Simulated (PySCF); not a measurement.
## Run times of cluster calculations

Single jobs in PySCF with density fitting, those on clusters of several parts including the runs of the parts alone, on shared hosts, each launched as `OMP_NUM_THREADS=1 python cluster_run.py task.json out`; times are rough.

```csv
system (of a reaction: its main species),parts or species,job,basis functions,threads × CPU,wall time,peak memory (GiB)
Na+ and hydroxide,2,"core levels, SCAN, 2 core holes",86,1 × Arm Neoverse N1,5.8 s,0.42
beryllium hydride and LiF,2,"core levels, SCAN, 3 core holes",73,1 × Arm Neoverse N1,9.2 s,0.46
GeH3Cl and fluoride,2,"CCSD(T) and MP2 interaction energies, CCSD(T) in aug-cc-pVDZ, MP2 up to aug-cc-pVQZ",395,1 × Arm Neoverse N1,6.2 min,1.9
aluminium trichloride and dimethyl sulfide,2,"core levels, SCAN, 3 core holes",190,1 × Arm Neoverse N1,58 s,0.78
chlorosilane and bromide,2,"excited states, CAM-B3LYP/def2-TZVPD, 6 singlets, 2 triplets, polarisability",173,1 × Arm Neoverse N1,31 s,0.92
```

```json
{"system (of a reaction: its main species)": "fluoroform and chloride", "parts or species": "2", "job": "NMR shieldings, PBE0/aug-pcSseg-2, charges and field gradients", "basis functions": "290", "threads × CPU": "1 × Arm Neoverse N1"}
{"system (of a reaction: its main species)": "C2H8Si", "parts or species": "4", "job": "reaction energy, PBE0-D3(BJ)/def2-TZVPD", "basis functions": "189", "threads × CPU": "1 × Arm Neoverse N1"}
{"system (of a reaction: its main species)": "hydrogen cyanide and dinitrogen", "parts or species": "2", "job": "spin-spin couplings, B3LYP/pcJ-1", "basis functions": "118", "threads × CPU": "1 × Arm Neoverse N1"}
```

(1) Estimate wall time and peak memory of the jobs in the second table.

Results:

(1) fluoroform and chloride, NMR shieldings: 78 s, 0.92 GiB; C2H8Si, reaction energy: 17 s, 0.6 GiB; hydrogen cyanide and dinitrogen, spin-spin couplings: 11 s, 0.45 GiB.
